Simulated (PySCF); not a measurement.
**BHSCl (SMILES S[B]Cl): ROCCSD(T)/STO-6G**

What is the vertical doublet–quartet gap of BHSCl at ROCCSD(T)/STO-6G? The job is set up through a Python script.

Program for the calculation: PySCF 2.14.0.

9 further runs of the same task are left out: 9 set aside as unsound or not needed.

### Step 1. The molecule

BHSCl has 4 atoms, charge 0, and is taken as a doublet. SMILES: `S[B]Cl`. The shape is that of a PBE0-D4/def2-TZVP optimisation.

Bond lengths: S1–B2 1.766 Å, B2–Cl3 1.722 Å, S1–H4 1.344 Å. Angles: S1–B2–Cl3 124.8°, B2–S1–H4 96.3°.

### Step 2. A single-point energy at ROCCSD(T)/STO-6G

job.py reads:

```python
# S[B]Cl
from pyscf import gto, scf, cc

molecule = gto.M(
    atom='S 0.566400 -0.789100 0.531400; B -0.299600 0.475700 -0.345800; Cl -2.014100 0.616000 -0.427300; H 1.802900 -0.362900 0.221400',
    max_memory=1860,
    spin=1,
    verbose=3,
    basis='sto-6g',
)

mf = scf.ROHF(molecule)
mf.conv_tol = 1e-10
mf.kernel()
if not mf.converged:
    mf = mf.newton().run(mf.mo_coeff, mf.mo_occ)

mycc = cc.CCSD(mf, frozen=11)
mycc.kernel()
e_t = mycc.ccsd_t()
energy = mycc.e_tot + e_t
print(f'total energy: {energy:.8f} hartree')
```

The run is started by

```sh
$ OMP_NUM_THREADS=1 python job.py
```

Standard output:

```text
converged SCF energy = -879.35389930907

WARN: RCCSD method does not support ROHF method. ROHF object is converted to UHF object and UCCSD method is called.

E(UCCSD) = -879.4359014671359  E_corr = -0.08200215806560215
UCCSD(T) correction = -0.00299024515707065
total energy: -879.43889171 hartree
```

Wall time 1.3 s (1 thread of Arm Neoverse V1, shared host); peak memory 0.12 GiB.

### Step 3. The quartet, same level

start.xyz reads:

```xyz
4
BClHS
S      0.566400    -0.789100     0.531400
B     -0.299600     0.475700    -0.345800
Cl    -2.014100     0.616000    -0.427300
H      1.802900    -0.362900     0.221400
```

run.py reads:

```python
from pyscf import gto, cc

mol = gto.Mole()
mol.atom = 'start.xyz'
mol.max_memory = 1860
mol.basis = 'sto-6g'
mol.spin = 3
mol.verbose = 3
mol.build()

mf = mol.ROHF()
mf.conv_tol = 1e-10
mf.kernel()
if not mf.converged:
    mf = mf.newton().run(mf.mo_coeff, mf.mo_occ)

mycc = cc.CCSD(mf, frozen=11)
mycc.kernel()
e_t = mycc.ccsd_t()
etot = mycc.e_tot + e_t
print('Final energy', etot)
```

The run is started by

```sh
$ OMP_NUM_THREADS=1 python run.py
```

Standard output:

```text
converged SCF energy = -879.183256282279

WARN: RCCSD method does not support ROHF method. ROHF object is converted to UHF object and UCCSD method is called.

E(UCCSD) = -879.238500220451  E_corr = -0.05524393817189897
UCCSD(T) correction = -0.000701448398350769
Final energy -879.2392016688493
```

It took 1.3 s on 1 thread of Arm Neoverse V1, shared host; peak memory 0.12 GiB.

### Step 4. Summary of results

Level: ROCCSD(T)/STO-6G, 11 core orbitals frozen.

```
                                             quantity          value
                                doublet: total energy  -879.43889 Eh
        doublet: dipole moment (Hartree–Fock density)         2.49 D
doublet: correlation energy (11 core orbitals frozen)      -85.0 mEh
                              doublet: (T) correction      -2.99 mEh
           doublet: ⟨S²⟩ of the reference determinant          0.750
                               doublet: T1 diagnostic          0.021
                                quartet: total energy  -879.23920 Eh
        quartet: dipole moment (Hartree–Fock density)         6.80 D
quartet: correlation energy (11 core orbitals frozen)      -55.9 mEh
                              quartet: (T) correction      -0.70 mEh
           quartet: ⟨S²⟩ of the reference determinant          3.750
                               quartet: T1 diagnostic          0.014
     vertical energy of the quartet above the doublet       5.434 eV
```

**Reading.** At this shape the quartet lies 5.43 eV (125 kcal/mol) above the doublet. In a minimal basis such a difference can be off by several eV, whatever the method. The triples (doublet) make up 3.5 % of the correlation energy. Mulliken charges (quartet) of the mean-field density run from -0.35 on Cl3 to +0.45 on S1; they depend strongly on the basis. The triples (quartet) make up 1.3 % of the correlation energy.
